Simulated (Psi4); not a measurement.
# C5H10 (3-methyl-1-butene): HF/STO-3G

What is the energy change on altering one bond length of C5H10 (3-methyl-1-butene) at HF/STO-3G? 

The calculation is run with Psi4 1.11.

2 further runs of the same task are left out: 2 set aside as unsound or not needed.

## Step 1: The system as given

C5H10 has 15 atoms, charge 0, and is taken as a singlet. As SMILES, `C=CC(C)C`. Geometry: relaxed at PBE0-D4/def2-TZVP. This is one conformer, not always the lowest.

Bond lengths: C1–C2 1.326 Å, C2–C3 1.499 Å, C3–C4 1.528 Å, C3–C5 1.518 Å, C1–H6 1.084 Å, C1–H7 1.084 Å, C2–H8 1.089 Å, C3–H9 1.100 Å, C4–H10 1.093 Å, C4–H11 1.093 Å, C4–H12 1.094 Å, C5–H13 1.092 Å, C5–H14 1.094 Å, C5–H15 1.092 Å. Some angles: C1–C2–C3 127.0°, C2–C3–C4 109.9°, C2–C3–C5 113.9°, C4–C3–C5 111.1°, C1–C2–H8 118.4°, C3–C2–H8 114.6°, C2–C1–H6 121.1°, C2–C1–H7 122.2°, C2–C3–H9 106.5°, C4–C3–H9 107.0°.

## Step 2: Energy and gradient at HF/STO-3G

Contents of c5h10.json:

```json
{
  "schema_name": "qcschema_input",
  "schema_version": 1,
  "molecule": {
    "schema_name": "qcschema_molecule",
    "schema_version": 2,
    "symbols": ["C", "C", "C", "C", "C", "H", "H", "H", "H", "H", "H", "H", "H", "H", "H"],
    "geometry": [-3.11918194, 1.15556753, 2.13784716, -1.04010526, -0.24131803, 2.083801, 1.0805454, -0.06746322, 0.21467289, 1.49212775, -2.63333335, -1.04407368, 0.73963881, 2.0023538, -1.74270543, -4.55291715, 0.86114819, 3.57025957, -3.4748284, 2.63938048, 0.7700634, -0.80672408, -1.70547783, 3.512056, 2.79717261, 0.35753618, 1.30655664, 1.78427941, -4.12224857, 0.35678029, 3.14393735, -2.5902476, -2.28278916, -0.15212295, -3.15149626, -2.18338956, 0.52987921, 3.85768691, -0.86284895, -0.93390265, 1.6538883, -2.904887, 2.37255115, 2.07813182, -3.00296378],
    "molecular_charge": 0,
    "molecular_multiplicity": 1,
    "fix_symmetry": "c1"
  },
  "driver": "gradient",
  "model": {
    "method": "hf",
    "basis": "STO-3G"
  },
  "keywords": {
    "reference": "rhf",
    "puream": true,
    "e_convergence": 1e-09,
    "d_convergence": 1e-08,
    "scf_type": "pk",
    "scf_properties": ["LOWDIN_CHARGES", "WIBERG_LOWDIN_INDICES", "DIPOLE"]
  }
}
```

Run with:

```
$ psi4 --qcschema c5h10.json -n 1 --memory 1600MB
```

stdout:

```text
[...]
  Running in c1 symmetry.
[...]
  Nuclear repulsion =  177.632677278055496
[...]
  Multiplicity = 1
[...]
  Nalpha       = 20
  Nbeta        = 20
[...]
    Number of basis functions: 35
[...]
   @RHF iter   1:  -192.80451285158776   -4.40977e+00   3.48563e-03 DIIS/ADIIS
[...]
   @RHF iter  10:  -192.81611612351679   -2.07478e-12   4.93408e-09 DIIS
[...]
    Orbital Energies [Eh]
    ---------------------
    Doubly Occupied:
       1A    -11.055277     2A    -11.035101     3A    -11.033948
       4A    -11.019224     5A    -11.003067     6A     -1.055823
       7A     -0.950769     8A     -0.894660     9A     -0.794840
      10A     -0.686874    11A     -0.616187    12A     -0.577836
      13A     -0.560741    14A     -0.516626    15A     -0.499575
      16A     -0.489743    17A     -0.449458    18A     -0.431281
      19A     -0.417840    20A     -0.305593
[...]
  @RHF Final Energy:  -192.81611612351679
   => Energetics <=
    Nuclear Repulsion Energy =            177.6326772780554961
    One-Electron Energy =                -612.1086613968101346
    Two-Electron Energy =                 241.6598679952378461
    Total Energy =                       -192.8161161235167924
[...]
 Multipole Moments:
 ------------------------------------------------------------------------------------
     Multipole            Electronic (a.u.)      Nuclear  (a.u.)        Total (a.u.)
 ------------------------------------------------------------------------------------
 L = 1.  Multiply by 2.5417464519 to convert [e a0] to [Debye]
 Dipole X            :         -0.9131587            1.0199248            0.1067661
 Dipole Y            :          0.1955910           -0.2350154           -0.0394243
 Dipole Z            :          2.0929906           -2.1323147           -0.0393241
 Magnitude           :                                                    0.1204146
[...]
  -Total Gradient:
     Atom            X                  Y                   Z
    ------   -----------------  -----------------  -----------------
       1       -0.022127397702     0.013908096226     0.001492375410
       2        0.045013625478    -0.011860565193    -0.019265724502
       3       -0.025968474553    -0.002242161281    -0.011410285994
       4       -0.001963542685     0.021447064334     0.012782625272
       5        0.004493608039    -0.018589405089     0.020782475292
       6       -0.001369480658    -0.001660265294     0.002410926047
       7        0.001364500354     0.003040245206    -0.004081575359
       8       -0.000649246407    -0.002856449916     0.002832845931
       9        0.003874947130     0.000597626148     0.004182282292
      10        0.000669691267    -0.005432014122     0.003175063116
      11        0.004928442135    -0.000316944911    -0.003503358676
      12       -0.005444169725    -0.001261370474    -0.003068371033
[...]
```

It took 1.8 s on 1 thread of AMD EPYC 9R14 (Zen 4), shared host; peak memory 0.18 GiB.

## Step 3: The distorted shape: a single-point energy at HF/STO-3G

Contents of input.in:

```
memory 1.6 GB

molecule {
  C     -1.824843     1.697759     1.664190
  C     -0.724643     0.958559     1.635590
  C      0.397557     1.050559     0.646490
  C      0.789600    -1.393500    -0.552500
  C      0.217157     2.145859    -0.389310
  H     -2.583543     1.541959     2.422190
  H     -2.013043     2.482959     0.940390
  H     -0.601143     0.183759     2.391390
  H      1.305957     1.275459     1.224290
  H      0.944200    -2.181400     0.188800
  H      1.663700    -1.370700    -1.208000
  H     -0.080500    -1.667700    -1.155400
  H      0.106157     3.127659     0.076290
  H     -0.668443     1.961459    -1.004310
  H      1.081257     2.185959    -1.056210
  units angstrom
  symmetry c1
}

set basis STO-3G
set puream true
set e_convergence 1e-09
set d_convergence 1e-08
set scf_type pk

e, wfn = energy("scf", return_wfn=True)
oeprop(wfn, "DIPOLE", "WIBERG_LOWDIN_INDICES", "MULLIKEN_CHARGES", title="SCF")
print_variables()
```

Run with:

```
$ psi4 input.in input.out -n 1
```

input.out:

```text
[...]
  Running in c1 symmetry.
[...]
  Nuclear repulsion =  159.902850216362225
[...]
  Multiplicity = 1
[...]
  Nalpha       = 20
  Nbeta        = 20
[...]
    Number of basis functions: 35
[...]
   @RHF iter   1:  -192.51933322184914   -4.52837e+00   4.58187e-03 ADIIS/DIIS
[...]
   @RHF iter  12:  -192.54526590644443   -5.68434e-13   2.55418e-09 DIIS
[...]
    Orbital Energies [Eh]
    ---------------------
    Doubly Occupied:
       1A    -11.048077     2A    -11.041703     3A    -11.027400
       4A    -11.016615     5A    -11.002088     6A     -1.029533
       7A     -0.937713     8A     -0.854550     9A     -0.811689
      10A     -0.684663    11A     -0.609200    12A     -0.546259
      13A     -0.542480    14A     -0.508336    15A     -0.498328
      16A     -0.497481    17A     -0.455923    18A     -0.429028
      19A     -0.340607    20A     -0.197919
[...]
  @RHF Final Energy:  -192.54526590644443
   => Energetics <=
    Nuclear Repulsion Energy =            159.9028502163622250
    One-Electron Energy =                -576.7370477484167850
    Two-Electron Energy =                 224.2889316256101040
    Total Energy =                       -192.5452659064444276
[...]
 Multipole Moments:
 ------------------------------------------------------------------------------------
     Multipole            Electronic (a.u.)      Nuclear  (a.u.)        Total (a.u.)
 ------------------------------------------------------------------------------------
 L = 1.  Multiply by 2.5417464519 to convert [e a0] to [Debye]
 Dipole X            :         -1.1721567            1.1597806           -0.0123760
 Dipole Y            :          1.2980999           -1.1068990            0.1912009
 Dipole Z            :          2.6133430           -2.5600378            0.0533051
 Magnitude           :                                                    0.1988778
[...]
  Mulliken Charges: (a.u.)
   Center  Symbol    Alpha    Beta     Spin     Total
       1     C     3.06587  3.06587  0.00000 -0.13175
       2     C     3.03196  3.03196  0.00000 -0.06391
       3     C     3.00529  3.00529  0.00000 -0.01059
       4     C     3.08984  3.08984  0.00000 -0.17969
       5     C     3.09306  3.09306  0.00000 -0.18613
       6     H     0.46816  0.46816  0.00000  0.06367
       7     H     0.46907  0.46907  0.00000  0.06186
       8     H     0.47029  0.47029  0.00000  0.05943
       9     H     0.47154  0.47154  0.00000  0.05692
      10     H     0.47754  0.47754  0.00000  0.04493
      11     H     0.47752  0.47752  0.00000  0.04496
[...]
```

It took 1.4 s on 1 thread of AMD EPYC 9R14 (Zen 4), shared host; peak memory 0.18 GiB.

## Step 4: Outcome

At HF/STO-3G:

| quantity | value |
| --- | --- |
| first shape: total energy | -192.81612 Eh |
| first shape: dipole moment | 0.31 D |
| first shape: HOMO energy | -8.32 eV |
| first shape: LUMO energy | 8.90 eV |
| first shape: HOMO–LUMO gap | 17.22 eV |
| first shape: largest force on an atom | 2.591 eV/Å |
| distorted shape: total energy | -192.54527 Eh |
| distorted shape: dipole moment | 0.51 D |
| distorted shape: HOMO energy | -5.39 eV |
| distorted shape: LUMO energy | 3.37 eV |
| distorted shape: HOMO–LUMO gap | 8.76 eV |
| energy change with the C3–C4 bond stretched from 1.528 to 2.750 Å | 7.370 eV |

**Reading.** One bond (distorted shape) is far stretched, which a spin-restricted single reference describes badly; a broken-symmetry solution may lie lower. With the C3–C4 bond stretched from 1.528 to 2.750 Å the energy rises by 7.37 eV (711 kJ/mol). The first shape isn't relaxed at this level, so the change isn't measured from a minimum. A restricted reference can't describe the breaking bond well at this length. The minimal basis adds a large error of its own. The largest force (first shape) is 2.59 eV/Å: the shape isn't a stationary point for this species at this level.
